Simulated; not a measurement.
Rock-salt SrS: smallest direct gap on the k points sampled by level of theory

No measured value is used here.

| level (code) | value (eV) |
|---|---|
| LDA+SOC | 2.66 |
| RPBE | 3.05 |
| r²SCAN+SOC | 3.30 |
| B3LYP (VWN-RPA form) | 4.40 |
| HSE06+SOC | 3.89 |

Computed values are for a static lattice. Spin–orbit coupling is included only where a level's name says +SOC; with heavier elements it mostly lowers gaps and can invert bands.  Values are at a fixed cell, not relaxed at this level and not confirmed as the measured one. Cutoffs and k meshes differ between the levels. The program's density-functional and Hartree–Fock values are scalar-relativistic unless marked +SOC, with PAW data made under PBE.

The program is an electronic-structure code.
